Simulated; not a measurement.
# Strength of the C–O bond: C3H7FO → C3H6F + OH

Species: C3H7FO `CC(O)CF`, singlet; C3H6F `C[CH]CF`, doublet; OH, doublet. 

Shapes, held fixed at every level: PBE0-D4/def2-TZVP. Flexible molecules stand in one conformer, not always the lowest. Programs: an electronic-structure code. Electronic energies: no zero-point or thermal term.

```csv
level,kind,ΔE (kJ/mol),less CCSD(T)/CBS estimate,core time (sum over the molecules)
PBE-D4/def2-TZVPP,GGA,+420.9,-6.7,14 s
r2SCAN-D4/def2-TZVPP,meta-GGA,+393.9,-33.7,24 s
PBE0-D4/def2-TZVPP,global hybrid,+407.5,-20.1,16 s
wB97X-V/def2-TZVPP,range-separated hybrid,+421.1,-6.5,38 s
MP2/def2-TZVPP,perturbation theory,+448.8,+21.2,–
CCSD(T)/def2-TZVPP,coupled cluster or CI,+416.4,-11.2,14 min
CCSD(T)/CBS estimate,coupled cluster or CI,+427.6,0.0,16 min
```

The highest level, CCSD(T)/CBS estimate, gives ΔE = +427.6 kJ/mol; the levels span +393.9 to +448.8. The column of differences is taken from that level and isn't an error. No measured value is set beside it here. Open shells run unrestricted unless RO is named. The CBS estimate extrapolates MP2 from def2-TZVPP and def2-QZVPP and adds CCSD(T) − MP2 in the triple-zeta set, cores frozen. Core time is wall time times threads, on shared x86 and Arm servers, and rough.

Time and hardware: 17 of the runs behind this (inputs of 2 to 12 atoms) needed 0.41 s to 2.7 min of wall time each (median 2.2 s), on 2 to 4 threads of AMD EPYC 7R13 or Arm Neoverse V2 (where recorded). Some hosts were shared, and the program was a development build.
